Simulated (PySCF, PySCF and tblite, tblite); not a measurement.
# C4H10O: conformers and averaged spectra, part 3 of 4

PySCF and tblite. Atoms count from 0. The steps go on from the part before.

## 17. Shieldings, conformer 5: PBE0/pcSseg-1

What the job is given:

```
{"job": {"xc": "PBE0", "basis": "pcSseg-1", "kind": "nmr", "pop": false}, "charge": 0, "multiplicity": 1}
C      1.546257     0.733791     0.108604
C      0.649928    -0.197364     0.919194
C     -0.189001    -1.155811     0.055386
O     -1.531808    -0.764649    -0.123302
C     -1.719773     0.361148    -0.941561
H      2.125602     1.369630     0.774831
H      2.240367     0.155543    -0.498133
H      0.966132     1.372563    -0.552255
H     -0.032151     0.384954     1.541719
H      1.277990    -0.789481     1.586838
H     -0.263989    -2.129300     0.546183
H      0.294574    -1.296261    -0.923726
H     -1.378302     1.282782    -0.457537
H     -2.791456     0.433464    -1.120932
H     -1.198786     0.246980    -1.900505
```

What it wrote:

```text
coarse grid: 11632 points
cycle   1  E = -233.2340467108  dE =  3.491e-01  |g| = 5.624e-01  |ddm| = 3.093e+00
cycle   2  E = -233.1831927010  dE =  5.085e-02  |g| = 7.805e-01  |ddm| = 1.148e+00
cycle   3  E = -233.2982240707  dE = -1.150e-01  |g| = 7.901e-02  |ddm| = 7.248e-01
cycle   4  E = -233.2992300874  dE = -1.006e-03  |g| = 3.117e-02  |ddm| = 6.622e-02
cycle   5  E = -233.2994523064  dE = -2.222e-04  |g| = 5.060e-03  |ddm| = 2.624e-02
cycle   6  E = -233.2994576245  dE = -5.318e-06  |g| = 8.265e-04  |ddm| = 4.607e-03
final grid: 109760 points
cycle   7  E = -233.3412719185  dE = -3.422e-05  |g| = 1.208e-02  |ddm| = 2.561e-02
cycle   8  E = -233.3412465843  dE =  2.533e-05  |g| = 1.693e-02  |ddm| = 1.788e-02
cycle   9  E = -233.3413013033  dE = -5.472e-05  |g| = 1.425e-03  |ddm| = 1.080e-02
cycle  10  E = -233.3413017316  dE = -4.283e-07  |g| = 1.687e-04  |ddm| = 1.313e-03
cycle  11  E = -233.3413017374  dE = -5.753e-09  |g| = 4.606e-05  |ddm| = 1.814e-04
cycle  12  E = -233.3413017378  dE = -4.542e-10  |g| = 1.444e-05  |ddm| = 5.093e-05
converged SCF energy = -233.3413017378

GIAO shielding tensors (ppm)
atom      isotropic    diamagn.    paramagn.     s11        s22        s33       span
  0 C      167.944     247.933     -79.989    154.218    163.865    185.749     31.532
  1 C      158.728     248.973     -90.245    141.934    159.307    174.943     33.009
  2 C      109.174     245.217    -136.043     81.036     98.553    147.933     66.897
  3 O      299.134     393.528     -94.394    236.936    309.059    351.408    114.472
  4 C      126.370     246.238    -119.868     93.131    107.462    178.517     85.386
  5 H       30.477      29.150       1.327     25.989     27.660     37.783     11.795
  6 H       30.777      30.253       0.523     27.163     28.586     36.580      9.417
  7 H       30.530      31.422      -0.893     26.225     30.428     34.936      8.711
  8 H       30.070      31.573      -1.503     27.014     28.896     34.300      7.285
  9 H       30.068      30.855      -0.788     25.019     29.277     35.908     10.889
 10 H       27.402      29.935      -2.533     22.297     27.920     31.990      9.694
 11 H       28.692      31.427      -2.735     24.118     29.917     32.041      7.923
 12 H       28.001      31.115      -3.114     24.253     26.892     32.859      8.605
 13 H       27.885      28.549      -0.664     23.880     25.819     33.956     10.076
 14 H       28.747      30.172      -1.425     25.685     26.798     33.758      8.074
```

Run time: 6.7 s. Hardware: 1 thread of Intel Xeon 6975P-C, shared host; peak memory 0.71 GiB.

This run: HOMO -7.19 eV, LUMO 1.52 eV; dipole 1.34 D.

## 18. Single-point energy, conformer 5: PBE0/def2-TZVP

Changed since step 17:

```diff
@@ -1,2 +1,2 @@
-{"job": {"xc": "PBE0", "basis": "pcSseg-1", "kind": "nmr", "pop": false}, "charge": 0, "multiplicity": 1}
+{"job": {"xc": "PBE0", "basis": "def2-TZVP", "kind": "sp"}, "charge": 0, "multiplicity": 1}
 C      1.546257     0.733791     0.108604
```

What it wrote:

```text
coarse grid: 11632 points
cycle   1  E = -233.3957954895  dE =  3.373e-01  |g| = 5.835e-01  |ddm| = 2.533e+00
cycle   2  E = -233.3285968714  dE =  6.720e-02  |g| = 8.476e-01  |ddm| = 1.457e+00
cycle   3  E = -233.4642487436  dE = -1.357e-01  |g| = 9.069e-02  |ddm| = 1.032e+00
cycle   4  E = -233.4655550452  dE = -1.306e-03  |g| = 3.681e-02  |ddm| = 7.272e-02
cycle   5  E = -233.4658576663  dE = -3.026e-04  |g| = 6.355e-03  |ddm| = 2.807e-02
cycle   6  E = -233.4658662134  dE = -8.547e-06  |g| = 9.817e-04  |ddm| = 5.905e-03
final grid: 109760 points
cycle   7  E = -233.4576643328  dE = -7.629e-05  |g| = 1.193e-02  |ddm| = 8.869e-02
cycle   8  E = -233.4576400017  dE =  2.433e-05  |g| = 1.662e-02  |ddm| = 1.719e-02
cycle   9  E = -233.4576920947  dE = -5.209e-05  |g| = 1.661e-03  |ddm| = 1.001e-02
cycle  10  E = -233.4576926373  dE = -5.426e-07  |g| = 2.933e-04  |ddm| = 1.733e-03
cycle  11  E = -233.4576926561  dE = -1.875e-08  |g| = 7.165e-05  |ddm| = 3.984e-04
cycle  12  E = -233.4576926572  dE = -1.160e-09  |g| = 1.674e-05  |ddm| = 7.882e-05
cycle  13  E = -233.4576926573  dE = -5.963e-11  |g| = 4.465e-06  |ddm| = 1.517e-05
converged SCF energy = -233.4576926573
```

It took 7 s on 1 thread of Intel Xeon 6975P-C, shared host; peak memory 0.91 GiB.

Key values: HOMO -7.24 eV, LUMO 1.28 eV; dipole 1.23 D.

## 19. Couplings, conformer 1: B3LYP/pcSseg-1+pcJ-1

What the job is given:

```
{"job": {"xc": "B3LYP", "basis": {"default": "pcSseg-1", "H": "pcJ-1"}, "nuclei": ["H", "F", "P", "Si", "B"], "kind": "j"}, "charge": 0, "multiplicity": 1}
C     -2.092468     0.196280    -0.489049
C     -0.577538     0.126914    -0.627780
C      0.044233    -0.680781     0.515563
O      1.426398    -0.918794     0.373863
C      2.239475     0.210553     0.566510
H     -2.522895     0.766855    -1.308274
H     -2.523886    -0.801972    -0.500310
H     -2.367964     0.677576     0.446980
H     -0.168643     1.139403    -0.629277
H     -0.309391    -0.348037    -1.573530
H     -0.407277    -1.676435     0.545645
H     -0.154716    -0.177114     1.475036
H      2.008789     0.706967     1.517653
H      2.135456     0.937751    -0.246435
H      3.266013    -0.151176     0.588790
```

What it wrote:

```text
coarse grid: 11632 points
cycle   1  E = -233.5141560628  dE =  3.072e-01  |g| = 6.365e-01  |ddm| = 2.714e+00
cycle   2  E = -233.4229808341  dE =  9.118e-02  |g| = 9.481e-01  |ddm| = 1.475e+00
cycle   3  E = -233.5953996395  dE = -1.724e-01  |g| = 1.051e-01  |ddm| = 1.007e+00
cycle   4  E = -233.5972111474  dE = -1.812e-03  |g| = 4.065e-02  |ddm| = 8.968e-02
cycle   5  E = -233.5975930344  dE = -3.819e-04  |g| = 5.389e-03  |ddm| = 3.311e-02
cycle   6  E = -233.5975986502  dE = -5.616e-06  |g| = 1.582e-03  |ddm| = 4.779e-03
final grid: 109760 points
cycle   7  E = -233.6498070542  dE = -4.018e-05  |g| = 7.266e-03  |ddm| = 1.894e-02
cycle   8  E = -233.6497967038  dE =  1.035e-05  |g| = 1.016e-02  |ddm| = 1.177e-02
cycle   9  E = -233.6498188349  dE = -2.213e-05  |g| = 1.098e-03  |ddm| = 7.159e-03
cycle  10  E = -233.6498190583  dE = -2.234e-07  |g| = 1.939e-04  |ddm| = 1.071e-03
cycle  11  E = -233.6498190654  dE = -7.143e-09  |g| = 4.515e-05  |ddm| = 1.695e-04
cycle  12  E = -233.6498190659  dE = -4.255e-10  |g| = 1.565e-05  |ddm| = 4.365e-05
converged SCF energy = -233.6498190659

Indirect spin-spin couplings (Hz)
  i      j    bonds     total        FC       PSO       DSO        SD
  5 H    6 H    2    -13.782   -13.613     2.616    -2.785         -
  5 H    7 H    2    -13.949   -13.784     2.612    -2.776         -
  5 H    8 H    3      3.923     4.041     0.344    -0.463         -
  5 H    9 H    3      4.007     4.143     0.393    -0.529         -
  5 H   10 H    4     -0.566    -0.348     1.293    -1.510         -
  5 H   11 H    4     -0.732    -0.517     1.266    -1.480         -
  6 H    7 H    2    -13.010   -12.864     2.537    -2.683         -
  6 H    8 H    3     15.053    15.471     2.446    -2.864         -
  6 H    9 H    3      4.099     4.220     0.406    -0.526         -
  6 H   11 H    4     -0.339    -0.225     0.436    -0.549         -
  6 H   12 H    6     -0.151    -0.010     0.707    -0.848         -
  7 H    8 H    3      4.135     4.245     0.360    -0.470         -
  7 H    9 H    3     15.671    16.093     2.460    -2.882         -
  7 H   10 H    4     -0.337    -0.241     0.320    -0.415         -
  7 H   14 H    6     -0.161     0.004     0.824    -0.989         -
  8 H    9 H    2    -12.039   -12.032     2.078    -2.084         -
  8 H   10 H    3     13.292    13.741     2.339    -2.788         -
  8 H   11 H    3      5.191     5.236     0.099    -0.144         -
  8 H   13 H    5      0.159    -0.231    -2.104     2.494         -
  8 H   14 H    5     -0.232    -0.045     0.897    -1.084         -
  9 H   10 H    3      3.995     4.067     0.311    -0.383         -
  9 H   11 H    3     11.708    12.141     2.331    -2.764         -
  9 H   12 H    5     -0.243    -0.017     1.087    -1.313         -
 10 H   11 H    2    -11.841   -11.727     1.832    -1.946         -
 10 H   12 H    4     -0.553    -0.237     1.421    -1.736         -
 10 H   13 H    4     -0.974    -0.600     1.722    -2.096         -
 11 H   12 H    4      0.448     0.169    -1.536     1.815         -
 11 H   13 H    4      0.323     0.517     0.633    -0.827         -
 11 H   14 H    4     -0.628    -0.303     1.439    -1.764         -
 12 H   13 H    2     -8.395    -8.191     2.203    -2.407         -
 12 H   14 H    2    -12.479   -12.206     2.341    -2.615         -
 13 H   14 H    2    -11.688   -11.439     2.332    -2.581         -
```

Run time: 12 s. Hardware: 1 thread of Intel Xeon 6975P-C, shared host; peak memory 0.87 GiB.

Key values: HOMO -6.93 eV, LUMO 1.18 eV; dipole 1.35 D.

## 20. Couplings, conformer 2: B3LYP/pcSseg-1+pcJ-1

What the job is given:

```
{"job": {"xc": "B3LYP", "basis": {"default": "pcSseg-1", "H": "pcJ-1"}, "nuclei": ["H", "F", "P", "Si", "B"], "kind": "j"}, "charge": 0, "multiplicity": 1}
C     -2.015114     0.294203    -0.061041
C     -1.065455    -0.815347    -0.494196
C      0.370820    -0.315471    -0.605577
O      0.836819     0.033583     0.678804
C      2.148977     0.522781     0.673467
H     -1.681384     0.712700     0.884269
H     -2.038515     1.088703    -0.803988
H     -3.023386    -0.093247     0.062980
H     -1.370396    -1.216791    -1.462482
H     -1.089346    -1.623247     0.238178
H      0.418356     0.560350    -1.273285
H      1.014469    -1.101624    -1.034186
H      2.401818     0.753953     1.706323
H      2.235309     1.432297     0.064149
H      2.852615    -0.224854     0.283852
```

What it wrote:

```text
coarse grid: 11632 points
cycle   1  E = -233.5145369383  dE =  3.167e-01  |g| = 6.470e-01  |ddm| = 2.707e+00
cycle   2  E = -233.3982417029  dE =  1.163e-01  |g| = 1.013e+00  |ddm| = 1.541e+00
cycle   3  E = -233.5990909645  dE = -2.008e-01  |g| = 1.018e-01  |ddm| = 1.072e+00
cycle   4  E = -233.6007578204  dE = -1.667e-03  |g| = 4.131e-02  |ddm| = 8.633e-02
cycle   5  E = -233.6011485257  dE = -3.907e-04  |g| = 5.833e-03  |ddm| = 3.205e-02
cycle   6  E = -233.6011553722  dE = -6.846e-06  |g| = 1.606e-03  |ddm| = 5.125e-03
final grid: 109760 points
cycle   7  E = -233.6526057451  dE = -4.129e-05  |g| = 7.431e-03  |ddm| = 2.216e-02
cycle   8  E = -233.6525963981  dE =  9.347e-06  |g| = 1.004e-02  |ddm| = 1.155e-02
cycle   9  E = -233.6526180612  dE = -2.166e-05  |g| = 9.717e-04  |ddm| = 6.741e-03
cycle  10  E = -233.6526182342  dE = -1.730e-07  |g| = 2.059e-04  |ddm| = 9.585e-04
cycle  11  E = -233.6526182423  dE = -8.030e-09  |g| = 5.502e-05  |ddm| = 1.919e-04
cycle  12  E = -233.6526182429  dE = -6.536e-10  |g| = 1.326e-05  |ddm| = 4.475e-05
converged SCF energy = -233.6526182429

Indirect spin-spin couplings (Hz)
  i      j    bonds     total        FC       PSO       DSO        SD
  5 H    6 H    2    -13.190   -13.067     2.440    -2.562         -
  5 H    7 H    2    -13.613   -13.463     2.554    -2.704         -
  5 H    8 H    3     15.525    15.952     2.457    -2.885         -
  5 H    9 H    3      3.796     3.904     0.344    -0.453         -
  5 H   10 H    4     -0.400    -0.289     0.196    -0.307         -
  5 H   11 H    4     -0.851    -0.545     1.477    -1.783         -
  6 H    7 H    2    -13.436   -13.284     2.590    -2.742         -
  6 H    8 H    3      4.412     4.529     0.383    -0.500         -
  6 H    9 H    3     14.426    14.850     2.455    -2.879         -
  6 H   11 H    4     -0.415    -0.174     1.214    -1.455         -
  6 H   12 H    6     -0.151     0.001     0.665    -0.817         -
  6 H   14 H    6     -0.170    -0.005     0.806    -0.971         -
  7 H    8 H    3      3.490     3.645     0.504    -0.658         -
  7 H    9 H    3      3.783     3.890     0.331    -0.438         -
  7 H   10 H    4     -0.414    -0.186     1.313    -1.541         -
  7 H   11 H    4      1.343     1.570     1.496    -1.723         -
  7 H   13 H    6     -0.163     0.001     0.826    -0.990         -
  8 H    9 H    2    -13.683   -13.620     2.242    -2.304         -
  8 H   10 H    3      1.304     1.388     0.382    -0.466         -
  8 H   11 H    3      3.345     3.373     0.012    -0.040         -
  8 H   13 H    5     -0.327    -0.150     0.893    -1.070         -
  8 H   14 H    5     -0.309    -0.149     0.800    -0.961         -
  9 H   10 H    3     12.121    12.562     2.360    -2.801         -
  9 H   11 H    3      3.047     3.139     0.329    -0.421         -
  9 H   12 H    5     -0.261    -0.089     0.760    -0.931         -
  9 H   13 H    5     -0.158     0.082     1.171    -1.411         -
  9 H   14 H    5     -0.165    -0.013     0.565    -0.716         -
 10 H   11 H    2     -8.588    -8.519     1.784    -1.853         -
 10 H   12 H    4     -0.755    -0.411     1.537    -1.880         -
 10 H   13 H    4      0.329     0.127    -1.324     1.527         -
 10 H   14 H    4      0.628     0.781     0.529    -0.682         -
 11 H   12 H    4     -0.787    -0.440     1.550    -1.897         -
 11 H   13 H    4      0.615     0.783     0.606    -0.775         -
 11 H   14 H    4      0.355     0.167    -1.264     1.453         -
 12 H   13 H    2    -11.729   -11.455     2.378    -2.652         -
 12 H   14 H    2    -11.678   -11.401     2.382    -2.660         -
 13 H   14 H    2     -8.895    -8.687     2.242    -2.451         -
```

Wall time 11 s (1 thread of Intel Xeon 6975P-C, shared host); peak memory 0.87 GiB.

Key values: HOMO -7.05 eV, LUMO 1.25 eV; dipole 1.18 D.

## 21. Couplings, conformer 3: B3LYP/pcSseg-1+pcJ-1

What the job is given:

```
{"job": {"xc": "B3LYP", "basis": {"default": "pcSseg-1", "H": "pcJ-1"}, "nuclei": ["H", "F", "P", "Si", "B"], "kind": "j"}, "charge": 0, "multiplicity": 1}
C     -1.592545    -0.905512     0.402507
C     -0.888636     0.440240     0.523006
C     -0.071974     0.758663    -0.734188
O      0.930926    -0.186715    -1.030749
C      2.049683    -0.141611    -0.183277
H     -2.320800    -0.881370    -0.404801
H     -0.867140    -1.685104     0.183017
H     -2.107357    -1.154751     1.327458
H     -0.231904     0.435977     1.395251
H     -1.620213     1.238264     0.662967
H      0.374237     1.761519    -0.640456
H     -0.729636     0.748407    -1.607684
H      1.811473    -0.458391     0.838276
H      2.479140     0.867870    -0.148059
H      2.780331    -0.829497    -0.605179
```

What it wrote:

```text
coarse grid: 11632 points
cycle   1  E = -233.5139669681  dE =  3.111e-01  |g| = 6.425e-01  |ddm| = 2.707e+00
cycle   2  E = -233.4095083461  dE =  1.045e-01  |g| = 9.826e-01  |ddm| = 1.507e+00
cycle   3  E = -233.5971114194  dE = -1.876e-01  |g| = 1.040e-01  |ddm| = 1.049e+00
cycle   4  E = -233.5988508778  dE = -1.739e-03  |g| = 4.193e-02  |ddm| = 9.052e-02
cycle   5  E = -233.5992507432  dE = -3.999e-04  |g| = 6.526e-03  |ddm| = 3.377e-02
cycle   6  E = -233.5992594127  dE = -8.669e-06  |g| = 1.325e-03  |ddm| = 5.582e-03
final grid: 109760 points
cycle   7  E = -233.6504460008  dE = -4.309e-05  |g| = 7.076e-03  |ddm| = 2.037e-02
cycle   8  E = -233.6504370145  dE =  8.986e-06  |g| = 9.679e-03  |ddm| = 1.094e-02
cycle   9  E = -233.6504571009  dE = -2.009e-05  |g| = 9.929e-04  |ddm| = 6.499e-03
cycle  10  E = -233.6504572811  dE = -1.802e-07  |g| = 2.061e-04  |ddm| = 1.002e-03
cycle  11  E = -233.6504572893  dE = -8.201e-09  |g| = 4.135e-05  |ddm| = 1.784e-04
cycle  12  E = -233.6504572897  dE = -3.506e-10  |g| = 1.539e-05  |ddm| = 4.015e-05
converged SCF energy = -233.6504572897

Indirect spin-spin couplings (Hz)
  i      j    bonds     total        FC       PSO       DSO        SD
  5 H    6 H    2    -13.778   -13.667     2.387    -2.498         -
  5 H    7 H    2    -13.396   -13.240     2.586    -2.741         -
  5 H    8 H    3     14.511    14.933     2.411    -2.833         -
  5 H    9 H    3      4.905     5.012     0.325    -0.431         -
  5 H   10 H    4     -0.450    -0.199     1.243    -1.494         -
  5 H   13 H    6     -0.172     0.028     1.039    -1.240         -
  6 H    7 H    2    -13.423   -13.278     2.522    -2.667         -
  6 H    8 H    3      3.311     3.437     0.378    -0.504         -
  6 H    9 H    3     15.616    16.039     2.432    -2.855         -
  6 H   10 H    4     -0.792    -0.485     1.447    -1.754         -
  6 H   11 H    4     -0.400    -0.278     0.252    -0.375         -
  6 H   12 H    6      0.179     0.023    -1.071     1.228         -
  6 H   13 H    6     -0.181    -0.007     0.832    -1.005         -
  7 H    8 H    3      4.166     4.260     0.228    -0.323         -
  7 H    9 H    3      3.077     3.243     0.541    -0.707         -
  7 H   10 H    4      1.548     1.775     1.497    -1.724         -
  7 H   11 H    4     -0.474    -0.246     1.343    -1.571         -
  7 H   13 H    6     -0.172     0.003     0.896    -1.072         -
  7 H   14 H    6     -0.165     0.007     0.810    -0.982         -
  8 H    9 H    2    -14.207   -14.195     2.147    -2.158         -
  8 H   10 H    3      3.557     3.626     0.202    -0.270         -
  8 H   11 H    3     13.440    13.889     2.342    -2.791         -
  8 H   14 H    5     -0.302    -0.117     0.858    -1.043         -
  9 H   10 H    3      2.334     2.351     0.072    -0.090         -
  9 H   11 H    3      2.200     2.255     0.302    -0.357         -
  9 H   12 H    5     -0.332    -0.189     0.820    -0.963         -
  9 H   13 H    5     -0.217    -0.062     0.747    -0.902         -
  9 H   14 H    5     -0.363    -0.098     1.375    -1.640         -
 10 H   11 H    2    -12.314   -12.181     1.897    -2.030         -
 10 H   12 H    4      0.365     0.544     0.541    -0.721         -
 10 H   13 H    4      0.418     0.148    -1.499     1.769         -
 10 H   14 H    4     -0.651    -0.319     1.487    -1.819         -
 11 H   12 H    4     -1.009    -0.631     1.740    -2.117         -
 11 H   13 H    4     -0.514    -0.202     1.388    -1.700         -
 12 H   13 H    2     -8.462    -8.265     2.174    -2.371         -
 12 H   14 H    2    -11.853   -11.613     2.293    -2.534         -
 13 H   14 H    2    -12.409   -12.137     2.334    -2.605         -
```

Wall time 11 s (1 thread of Intel Xeon 6975P-C, shared host); peak memory 0.87 GiB.

Key values: HOMO -7.00 eV, LUMO 1.12 eV; dipole 1.32 D.

[end of part 3 of 4]
